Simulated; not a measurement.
`CCC(Cl)Cl` + `OCF` → `CCOCF` + `ClCCl`  (substitution at a C–C bond)

Program: an electronic-structure code. Geometries: PBE0-D4/def2-TZVP. ΔE: electronic, gas phase. CCSD(T)/CBS adds triple-zeta CCSD(T) − MP2 to the extrapolated MP2 energy (def2 sets, frozen cores). This one scheme is used for every species. One conformer a species, not always the lowest.

`CCC(Cl)Cl`:

Z-matrix (Å, degrees):
```
C
C 1 1.516
H 1 1.091 2 110.0
H 1 1.091 2 111.2 3 -119.7
H 1 1.091 2 111.2 3 119.7
C 2 1.513 1 115.4 3 180.0
H 2 1.095 1 110.4 3 59.1
H 2 1.095 1 110.4 3 -59.1
Cl 6 1.779 2 111.7 1 -62.0
Cl 6 1.779 2 111.7 1 62.0
H 6 1.087 2 111.4 1 180.0
```

`OCF`:

Cartesian coordinates in Å:
```
O -0.141 -0.012 1.073
C 0.230 -0.085 -0.244
F 0.105 1.143 -0.864
H -1.094 0.105 1.128
H -0.384 -0.785 -0.823
H 1.284 -0.366 -0.270
```

`CCOCF`:

Cartesian coordinates in Å:
```
C -1.601 -0.083 -0.808
C -0.155 0.204 -0.507
O 0.139 -0.288 0.793
C 1.450 -0.191 1.147
F 1.817 1.126 1.373
H -2.249 0.410 -0.081
H -1.799 -1.156 -0.774
H -1.858 0.285 -1.804
H 0.048 1.280 -0.547
H 0.505 -0.290 -1.235
H 2.120 -0.564 0.360
H 1.583 -0.735 2.083
```

`ClCCl`:

Cartesian coordinates in Å:
```
Cl 0.261 -0.681 1.521
C 0.111 0.059 -0.072
Cl -1.535 0.008 -0.699
H 0.410 1.099 0.009
H 0.752 -0.485 -0.759
```

| level | ΔE (eV) |
| --- | --- |
| MP2/def2-TZVPP | 0.58 |
| MP2/CBS(def2) | 0.60 |

(1) What does CCSD(T)/CBS give? (Estimate.)

Largest T1 diagnostic among the species: 0.011.

Answers

(1) The program gave: +0.52 eV. The listed levels differ from it by 0.06, 0.08 eV.

Leaving LDA and LC-ωPBE aside and taking each functional with its dispersion term where it has one, the values, not all of them listed here, spread over 0.10 eV, from CAM-B3LYP-D4 to PBE-QIDH. LDA lies +0.09 eV from PBE without D4. In def2-TZVPP, CCSD(T) changes the Hartree–Fock value by +0.19 eV (the triples alone add +0.03 eV) and MP2 changes it by +0.28 eV. The D4 term adds +0.08 eV with B3LYP and +0.04 eV with PBE0; it sums over pairs of atoms, weighted by their polarisabilities, and B3LYP, whose exchange is more repulsive, gets the larger term.

B3LYP here is the variant with VWN-RPA as its local correlation; programs differ in this.

CCSD(T)/CBS has its own doubt, a few kJ/mol and more with outer-core shells, so smaller differences from it don't rank the levels.

Wall-clock times of runs on species here (5 to 12 atoms): PBE0-D4/def2-TZVPP single point (4 runs), 0.9 to 3.3 s each on 2 to 4 threads; LC-wPBE/def2-TZVPP single point (3 runs), 1.4 to 2.7 s each on 4 threads; CAM-B3LYP-D4/def2-TZVPP single point (4 runs), 1.1 to 3.9 s each on 2 to 4 threads; PBE0-D4/def2-TZVP relaxation (4 runs), 6.5 to 20 s each on 2 to 4 threads; PBE0-D4/def2-TZVP vibrational analysis (4 runs), 12 s to 2.7 min each on 2 to 4 threads; CCSD(T)/def2-TZVPP single point (4 runs), 3.8 s to 2.6 min each on 2 to 4 threads. They ran on various Arm Neoverse processors (where recorded). Some hosts were shared with other jobs. The program was a development build.
